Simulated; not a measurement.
Input file:

```yaml
crystal:
  periodic: [false, false, false]
  atoms:
    - {symbol: B, position_ang: [0.000000, 0.000000, 0.000000]}
    - {symbol: O, position_ang: [0.000000, 0.000000, 3.068000]}
basis:
  gaussian: {orbitals: "6-31++G**"}
correlation: {method: fic_mrcisd_q, electrons: outside_noble_gas, active_space: {window: {electrons: 5, orbitals: 5}}}
magnetization: {spin_polarized: true, initial_magnetization: 3}
```

```sh
$ dft run in.yaml --threads 1 --pin off --events-out ev --progress --plain --max-ram 2393MiB
```

(1) How does this run end?

## Answers

(1) Refused. The input was made wrong on purpose (active space on unrestricted orbitals), so the run isn't a sound calculation of what was asked.
```
Error: invalid value for `correlation.active_space`: it starts from restricted Hartree–Fock orbitals; set hamiltonian.xc: hf without magnetization.spin_polarized
```

Time and hardware: the run behind this (2 atoms in its input) lasted 0.03 s of wall time on one thread of Arm Neoverse V2. The host was shared, so the time is rough. The program was a development build.
